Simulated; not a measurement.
# 1T (CdI2-type) TiTe2: properties by level of theory

| level (code) | lattice constant a (Å) | c axis length (Å) |
|---|---|---|
| PBE | … | … |
| r²SCAN-D4 | 3.792 | … |
| PBE0 | 3.785 | 7.037 |

### Question
Fill in the missing entries.

### Answer

- PBE, lattice constant a (Å): 3.764
- PBE, c axis length (Å): 6.962
- r²SCAN-D4, c axis length (Å): 6.654

Caveats: the cell comes from a level without a dispersion term, which matters for the spacing of layers, chains or molecules (PBE, PBE0). The program's density-functional and Hartree–Fock values are scalar-relativistic unless marked +SOC, with PAW data made under PBE.

Computed values are for the static lattice.
